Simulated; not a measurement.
Results of dielectric-dependent PBEsol hybrid (PAW) for InSb2S4Br (C2/m, No. 12).

Run with plane-wave cutoff 460 eV, 6×6×2 k mesh (along the axes of the cell as run), Fermi–Dirac smearing 0.01 eV, exact-exchange fraction 0.100 as found, scalar-relativistic PAW data made under PBE.

Cell (measured lattice):

Space group C2/m (No. 12); a = 20.177 Å, b = 3.867 Å, c = 11.660 Å, α = γ = 90.00°, β = 119.13°

| atom | site | symmetry | x | y | z |
|---|---|---|---|---|---|
| In | 4i | m | 0.3367 | 0.0000 | 0.5662 |
| Sb | 4i | m | 0.0466 | 0.0000 | 0.7831 |
| Sb | 4i | m | 0.2049 | 0.5000 | 0.0970 |
| S | 4i | m | 0.2123 | 0.0000 | 0.3482 |
| S | 4i | m | 0.3195 | 0.0000 | 0.1315 |
| S | 4i | m | 0.1013 | 0.0000 | 0.0247 |
| S | 4i | m | 0.0366 | 0.5000 | 0.2122 |
| Br | 4i | m | 0.1040 | 0.0000 | 0.5347 |
(The calculation used a cell of 16 atoms; values per cell refer to that cell.)

Q: Give the computed band gap, smallest direct gap on the k points sampled and direct gap at Γ.

A: 
- band gap: 1.91 eV
- smallest direct gap on the k points sampled: 1.94 eV
- direct gap at Γ: 2.35 eV

Note: cell and atoms aren't relaxed at this level (largest force component 0.10 eV/Å, pressure -0.9 GPa).

Spin–orbit coupling is not included.
